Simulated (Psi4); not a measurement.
# CH4N (methyl amino radical): USVWN5/def2-TZVP

Aim: the energy change on altering one bond length of CH4N (methyl amino radical) at USVWN5/def2-TZVP, from 2 runs. 

The calculation is run with Psi4 1.11.

1 further run of the same task is left out (set aside as unsound or not needed).

**1. The structure to begin with**

CH4N has 6 atoms, charge 0, and is taken as a doublet. As SMILES, `C[NH]`. Geometry: relaxed at PBE0-D4/def2-TZVP.

Bond lengths: C1–N2 1.430 Å, C1–H3 1.101 Å, C1–H4 1.091 Å, C1–H5 1.101 Å, N2–H6 1.025 Å. Angles: C1–N2–H6 106.9°, N2–C1–H3 111.4°, N2–C1–H4 110.8°, N2–C1–H5 111.7°, H3–C1–H4 108.5°, H3–C1–H5 105.6°, H4–C1–H5 108.6°.

**2. The energy at USVWN5/def2-TZVP**

input.inp reads:

```
memory 1.6 GB

molecule {
  0 2
  C     -0.12869035    -0.51646215    -0.44843201
  N     -0.53706016     0.79954312     1.87536421
  H     -0.50512379     0.70581271    -2.09003709
  H     -1.34718575    -2.17564169    -0.57390982
  H      1.84985290    -1.12835547    -0.64666428
  H      0.66820716     2.31510348     1.88349003
  units au
  symmetry c1
}

set basis def2-TZVP
set reference uks
set puream true
set e_convergence 1e-09
set d_convergence 1e-08
set scf_type pk
set dft_radial_points 99
set dft_spherical_points 590
set maxiter 100

result, w = energy('scf', dft_functional={"name": "SVWN5", "x_functionals": {"LDA_X": {}}, "c_functionals": {"LDA_C_VWN": {}}}, return_wfn=True)
oeprop(w, 'WIBERG_LOWDIN_INDICES', 'MULLIKEN_CHARGES', 'DIPOLE')
print_variables()
```

Started as:

```sh
$ psi4 -n 1 input.inp input.out
```

input.out:

```text
Psi4 1.11 release

   => Loading Basis Set <=

    Name: DEF2-TZVP
    Role: ORBITAL
    Keyword: BASIS

         ---------------------------------------------------------
                                   SCF
                              UKS Reference
                        1 Threads,   1525 MiB Core
         ---------------------------------------------------------

  ==> Geometry <==

    Molecular point group: c1
    Full point group: C1

    Geometry (in Bohr), charge = 0, multiplicity = 2:

       Center              X                  Y                   Z               Mass
    ------------   -----------------  -----------------  -----------------  -----------------
         C            0.150783338673    -0.673389661472    -1.095736701035    12.000000000000
         N           -0.257586471327     0.642615608528     1.228059518965    14.003074004430
         H           -0.225650101327     0.548885198528    -2.737341781035     1.007825032230
         H           -1.067712061327    -2.332569201472    -1.221214511035     1.007825032230
         H            2.129326588673    -1.285282981472    -1.293968971035     1.007825032230
         H            0.947680848673     2.158175968528     1.236185338965     1.007825032230

  Running in c1 symmetry.

  Rotational constants: A =      4.17624  B =      0.85779  C =      0.81887 [cm^-1]
  Rotational constants: A = 125200.42266  B =  25715.78579  C =  24549.02897 [MHz]
  Nuclear repulsion =   36.269361590304371

  Charge       = 0
  Multiplicity = 2
  Electrons    = 17
  Nalpha       = 9
  Nbeta        = 8

  ==> Algorithm <==

  SCF Algorithm Type is PK.
  DIIS enabled.
  MOM disabled.
  Fractional occupation disabled.
  Guess Type is SAD.
  Energy threshold   = 1.00e-09
  Density threshold  = 1.00e-08
  Integral threshold = 1.00e-12

  ==> Primary Basis <==

  Basis Set: DEF2-TZVP
    Blend: DEF2-TZVP
    Number of shells: 38
    Number of basis functions: 86
    Number of Cartesian functions: 96
    Spherical Harmonics?: true
    Max angular momentum: 3

  ==> DFT Potential <==

   => LibXC <=

    Version 7.1.2

   => Composite Functional: SVWN5 <=

    Slater exchange
    Vosko, Wilk & Nusair (VWN5)

    Deriv               =              1
    GGA                 =          FALSE
    Meta                =          FALSE

    Exchange Hybrid     =          FALSE
    MP2 Hybrid          =          FALSE

   => Exchange Functionals <=

    1.0000         XC_LDA_X

   => Correlation Functionals <=

    1.0000     XC_LDA_C_VWN

   => LibXC Density Thresholds  <==

    XC_LDA_C_VWN:  1.00E-15
    XC_LDA_X:  1.00E-15

   => Molecular Quadrature <=

    Radial Scheme          =       TREUTLER
    Pruning Scheme         =           NONE
    Nuclear Scheme         =       TREUTLER

    Blocking Scheme        =         OCTREE
    BS radius alpha        =              1
    Pruning alpha          =              1
    Radial Points          =             99
    Spherical Points       =            590
    Total Points           =         335860
    Total Blocks           =           2444
    Max Points             =            256
    Max Functions          =             86
    Weights Tolerance      =       1.00E-15

  ==> Integral Setup <==

  Using in-core PK algorithm.
   Calculation information:
      Number of atoms:                   6
      Number of AO shells:              38
      Number of primitives:             64
      Number of atomic orbitals:        96
      Number of basis functions:        86

      Integral cutoff                 1.00e-12
      Number of threads:                 1

  Performing in-core PK
  Using 13998822 doubles for integral storage.
  We computed 273846 shell quartets total.
  Whereas there are 274911 unique shell quartets.

  ==> DiskJK: Disk-Based J/K Matrices <==

    J tasked:                  Yes
    K tasked:                   No
    wK tasked:                  No
    Memory [MiB]:              946
    Schwarz Cutoff:          1E-12

  Cached 100.0% of DFT collocation blocks in 0.194 [GiB].

  Minimum eigenvalue in the overlap matrix is 1.1977888471E-03.
  Reciprocal condition number of the overlap matrix is 1.6932469677E-04.
    Using symmetric orthogonalization.

  ==> Pre-Iterations <==

  SCF Guess: Superposition of Atomic Densities via on-the-fly atomic UHF (no occupation information).

   -------------------------
    Irrep   Nso     Nmo
   -------------------------
     A         86      86
   -------------------------
    Total      86      86
   -------------------------

  ==> Iterations <==

                        Total Energy        Delta E     RMS |[F,P]|

   @UKS iter SAD:   -93.91201791365678   -9.39120e+01   0.00000e+00
   @UKS iter   1:   -94.02970344497351   -1.17686e-01   9.82558e-03 ADIIS/DIIS
   @UKS iter   2:   -93.50382509605102    5.25878e-01   1.46902e-02 ADIIS/DIIS
   @UKS iter   3:   -94.36561937993186   -8.61794e-01   1.75139e-03 ADIIS/DIIS
   @UKS iter   4:   -94.36945550145816   -3.83612e-03   1.45343e-03 ADIIS/DIIS
   @UKS iter   5:   -94.37633869519625   -6.88319e-03   1.40173e-04 ADIIS/DIIS
   @UKS iter   6:   -94.37640662260917   -6.79274e-05   2.52346e-05 DIIS
   @UKS iter   7:   -94.37640910891453   -2.48631e-06   5.16679e-06 DIIS
   @UKS iter   8:   -94.37640922409938   -1.15185e-07   1.69470e-06 DIIS
   @UKS iter   9:   -94.37640923788641   -1.37870e-08   2.08356e-07 DIIS
   @UKS iter  10:   -94.37640923816198   -2.75577e-10   6.15063e-08 DIIS
   @UKS iter  11:   -94.37640923818081   -1.88294e-11   1.62161e-08 DIIS
   @UKS iter  12:   -94.37640923818205   -1.23634e-12   4.89424e-09 DIIS
  Energy and wave function converged.

  ==> Post-Iterations <==

   Electrons on quadrature grid:
      Nalpha   =    9.0000000398 ; deviation = 3.978e-08
      Nbeta    =    7.9999999965 ; deviation = -3.505e-09
      Ntotal   =   17.0000000363 ; deviation = 3.627e-08

   @Spin Contamination Metric:   2.279768485E-03
   @S^2 Expected:                7.500000000E-01
   @S^2 Observed:                7.522797685E-01
   @S   Expected:                5.000000000E-01
   @S   Observed:                5.000000000E-01

    Orbital Energies [Eh]
    ---------------------

    Alpha Occupied:

       1A    -13.876871     2A     -9.806568     3A     -0.802920
       4A     -0.591606     5A     -0.431351     6A     -0.401371
       7A     -0.366031     8A     -0.245730     9A     -0.220823

    Alpha Virtual:

      10A      0.011002    11A      0.049679    12A      0.082024
      13A      0.090668    14A      0.114829    15A      0.187962
      16A      0.191363    17A      0.258881    18A      0.318555
      19A      0.340492    20A      0.341011    21A      0.361244
      22A      0.404141    23A      0.424818    24A      0.454978
      25A      0.461754    26A      0.554703    27A      0.609189
      28A      0.655590    29A      0.784311    30A      0.843594
      31A      0.934135    32A      1.034491    33A      1.204245
      34A      1.219466    35A      1.268645    36A      1.346169
      37A      1.420864    38A      1.424151    39A      1.450064
      40A      1.473593    41A      1.539931    42A      1.716681
      43A      1.811395    44A      1.826280    45A      1.874426
      46A      1.893287    47A      1.911122    48A      1.990151
      49A      2.025077    50A      2.145422    51A      2.223572
      52A      2.259239    53A      2.413982    54A      2.416905
      55A      2.460858    56A      2.475230    57A      2.630049
      58A      2.637741    59A      2.815806    60A      2.826534
      61A      2.921805    62A      3.031071    63A      3.119487
      64A      3.187786    65A      3.281201    66A      3.358247
      67A      3.388901    68A      3.401400    69A      3.601387
      70A      3.867107    71A      3.954154    72A      4.077475
      73A      4.171698    74A      4.238660    75A      4.259842
      76A      4.458342    77A      4.610889    78A      4.637692
      79A      4.681232    80A      4.900789    81A      4.961964
      82A      4.989117    83A      5.115321    84A      5.506025
      85A     22.210239    86A     31.551105

    Beta Occupied:

       1A    -13.857905     2A     -9.806888     3A     -0.775824
       4A     -0.578248     5A     -0.419577     6A     -0.385913
       7A     -0.358360     8A     -0.224307

    Beta Virtual:

       9A     -0.154841    10A      0.015644    11A      0.054431
      12A      0.086823    13A      0.092332    14A      0.120599
      15A      0.193720    16A      0.194212    17A      0.265645
      18A      0.326669    19A      0.349989    20A      0.368395
      21A      0.369009    22A      0.416252    23A      0.430272
      24A      0.463803    25A      0.472123    26A      0.565100
      27A      0.619294    28A      0.661820    29A      0.800442
      30A      0.847472    31A      0.938915    32A      1.054057
      33A      1.217048    34A      1.231505    35A      1.296423
      36A      1.359108    37A      1.425433    38A      1.432312
      39A      1.455885    40A      1.488282    41A      1.546529
      42A      1.740026    43A      1.821399    44A      1.832628
      45A      1.881528    46A      1.918716    47A      1.923037
      48A      2.019148    49A      2.049744    50A      2.156769
      51A      2.237653    52A      2.266152    53A      2.420188
      54A      2.427522    55A      2.485035    56A      2.490847
      57A      2.638690    58A      2.646713    59A      2.821019
      60A      2.832495    61A      2.930850    62A      3.039722
      63A      3.132184    64A      3.191253    65A      3.305592
      66A      3.373918    67A      3.399321    68A      3.406533
      69A      3.622095    70A      3.895731    71A      3.962630
      72A      4.118698    73A      4.189413    74A      4.275922
      75A      4.285907    76A      4.525677    77A      4.680594
      78A      4.695344    79A      4.704182    80A      4.928042
      81A      5.006569    82A      5.007549    83A      5.141325
      84A      5.523814    85A     22.210446    86A     31.577797

    Final Occupation by Irrep:
              A
    DOCC [     8 ]
    SOCC [     1 ]
    NA   [     9 ]
    NB   [     8 ]

  @UKS Final Energy:   -94.37640923818205

   => Energetics <=

    Nuclear Repulsion Energy =             36.2693615903043707
    One-Electron Energy =                -199.3390065968101226
    Two-Electron Energy =                  81.5622401555517058
    DFT Exchange-Correlation Energy =     -12.8690043872279904
    Empirical Dispersion Energy =           0.0000000000000000
    VV10 Nonlocal Energy =                  0.0000000000000000
    Total Energy =                        -94.3764092381820490

  UHF NO Occupations:
  HONO-2 :    7  A 1.9996917
  HONO-1 :    8  A 1.9995851
  HONO-0 :    9  A 1.0000000
  LUNO+0 :   10  A 0.0004149
  LUNO+1 :   11  A 0.0003083
  LUNO+2 :   12  A 0.0002356
  LUNO+3 :   13  A 0.0001552

Computation Completed

Properties will be evaluated at   0.000000,   0.000000,   0.000000 [a0]

Properties computed using the SCF density matrix

 Multipole Moments:

 ------------------------------------------------------------------------------------
     Multipole            Electronic (a.u.)      Nuclear  (a.u.)        Total (a.u.)
 ------------------------------------------------------------------------------------

 L = 1.  Multiply by 2.5417464519 to convert [e a0] to [Debye]
 Dipole X            :         -0.3804502            0.8852400            0.5047898
 Dipole Y            :          0.5593909           -0.4528197            0.1065711
 Dipole Z            :          1.3219450           -1.9943435           -0.6723985
 Magnitude           :                                                    0.8475199

 ------------------------------------------------------------------------------------

	total time  =          9 seconds =       0.15 minutes

Properties will be evaluated at   0.000000,   0.000000,   0.000000 [a0]
OEProp: No title given, name of density matrix used for the following properties is 'SCF alpha density'

 Multipole Moments:

 ------------------------------------------------------------------------------------
     Multipole            Electronic (a.u.)      Nuclear  (a.u.)        Total (a.u.)
 ------------------------------------------------------------------------------------

 L = 1.  Multiply by 2.5417464519 to convert [e a0] to [Debye]
 Dipole X            :         -0.3804502            0.8852400            0.5047898
 Dipole Y            :          0.5593909           -0.4528197            0.1065711
 Dipole Z            :          1.3219450           -1.9943435           -0.6723985
 Magnitude           :                                                    0.8475199

 ------------------------------------------------------------------------------------
  Mulliken Charges: (a.u.)
   Center  Symbol    Alpha    Beta     Spin     Total
       1     C     3.18735  3.20854 -0.02119 -0.39589
       2     N     4.11971  3.19720  0.92250 -0.31691
       3     H     0.44916  0.38526  0.06390  0.16558
       4     H     0.41534  0.41770 -0.00236  0.16697
       5     H     0.44850  0.38669  0.06180  0.16481
       6     H     0.37995  0.40461 -0.02466  0.21544

   Total alpha =  9.00000, Total beta =  8.00000, Total charge =  0.00000

  Wiberg Bond Indices using Orthogonal Lowdin Orbitals:

  Total Bond Index:
  Irrep: 1 Size: 6 x 6

                 1                   2                   3                   4                   5

    1     0.00000000000000     1.75598077354870     0.88932621807954     0.92514623299576     0.89082103793567
    2     1.75598077354870     0.00000000000000     0.10063336840998     0.06732179501502     0.09955136506935
    3     0.88932621807954     0.10063336840998     0.00000000000000     0.02945826259963     0.03517920803938
    4     0.92514623299576     0.06732179501502     0.02945826259963     0.00000000000000     0.02939580504131
    5     0.89082103793567     0.09955136506935     0.03517920803938     0.02939580504131     0.00000000000000
    6     0.11216820346959     0.98352848670255     0.00536405564874     0.01182650464286     0.00544303633418

                 6

    1     0.11216820346959
    2     0.98352848670255
    3     0.00536405564874
    4     0.01182650464286
    5     0.00544303633418
    6     0.00000000000000

  Alpha Contribution:
  Irrep: 1 Size: 6 x 6

                 1                   2                   3                   4                   5

    1     0.00000000000000     0.90255348545508     0.46853992836408     0.46250463141189     0.46849619164771
    2     0.90255348545508     0.00000000000000     0.03827083717029     0.03290266280804     0.03811511128547
    3     0.46853992836408     0.03827083717029     0.00000000000000     0.01503477334810     0.01550562075595
    4     0.46250463141189     0.03290266280804     0.01503477334810     0.00000000000000     0.01502845625969
    5     0.46849619164771     0.03811511128547     0.01550562075595     0.01502845625969     0.00000000000000
    6     0.05610865971207     0.50677707065042     0.00259536738002     0.00576374811277     0.00263206000745

                 6

    1     0.05610865971207
    2     0.50677707065042
    3     0.00259536738002
    4     0.00576374811277
    5     0.00263206000745
    6     0.00000000000000

  Beta Contribution:
  Irrep: 1 Size: 6 x 6

                 1                   2                   3                   4                   5

    1     0.00000000000000     0.85342728809362     0.42078628971546     0.46264160158387     0.42232484628797
    2     0.85342728809362     0.00000000000000     0.06236253123969     0.03441913220698     0.06143625378389
    3     0.42078628971546     0.06236253123969     0.00000000000000     0.01442348925153     0.01967358728343
    4     0.46264160158387     0.03441913220698     0.01442348925153     0.00000000000000     0.01436734878161
    5     0.42232484628797     0.06143625378389     0.01967358728343     0.01436734878161     0.00000000000000
    6     0.05605954375752     0.47675141605213     0.00276868826872     0.00606275653009     0.00281097632673

                 6

    1     0.05605954375752
    2     0.47675141605213
    3     0.00276868826872
    4     0.00606275653009
    5     0.00281097632673
    6     0.00000000000000

  Atomic Valences:

 #  #
 Irrep: 1
      1:    4.573442466029265
      2:    3.007015788745600
      3:    1.059961112777257
      4:    1.063148600294565
      5:    1.060390452419887
      6:    1.118330286797916

  Variable Map:
  ----------------------------------------------------------------------------
  "CURRENT ENERGY"              =>     -94.376409238182
  "CURRENT REFERENCE ENERGY"    =>     -94.376409238182
  "DD SOLVATION ENERGY"         =>       0.000000000000
  "DFT FUNCTIONAL TOTAL ENERGY" =>     -94.376409238182
  "DFT TOTAL ENERGY"            =>     -94.376409238182
  "DFT VV10 ENERGY"             =>       0.000000000000
  "DFT XC ENERGY"               =>     -12.869004387228
  "GRID ELECTRONS ALPHA"        =>       9.000000039776
  "GRID ELECTRONS BETA"         =>       7.999999996495
  "GRID ELECTRONS TOTAL"        =>      17.000000036272
  "NUCLEAR REPULSION ENERGY"    =>      36.269361590304
  "ONE-ELECTRON ENERGY"         =>    -199.339006596810
  "PCM POLARIZATION ENERGY"     =>       0.000000000000
  "PE ENERGY"                   =>       0.000000000000
  "SCF ITERATION ENERGY"        =>     -94.376409238182
  "SCF ITERATIONS"              =>      12.000000000000
  "SCF TOTAL ENERGY"            =>     -94.376409238182
  "TWO-ELECTRON ENERGY"         =>      81.562240155552
  "XC GRID RADIAL POINTS"       =>      99.000000000000
  "XC GRID SPHERICAL POINTS"    =>     590.000000000000
  "XC GRID TOTAL POINTS"        =>  335860.000000000000

  Array Variable Map:
  ----------------------------------------------------------------------------
  "CURRENT DIPOLE"              =>       0.504789832278 ... -0.672398539290 1 by 3
  "DIPOLE"                      =>       0.504789832278 ... -0.672398539290 1 by 3
  "SCF DIPOLE"                  =>       0.504789832278 ... -0.672398539290 1 by 3
  "SCF TOTAL ENERGIES"          =>     -93.912017913657 ... -94.376409238182 1 by 13

    Psi4 run time: 0:00:09.29
```

Wall time 10 s (1 thread of Intel Xeon 6975P-C (Granite Rapids), shared host); peak memory 0.53 GiB.

(Continued in part 2 of 2.)
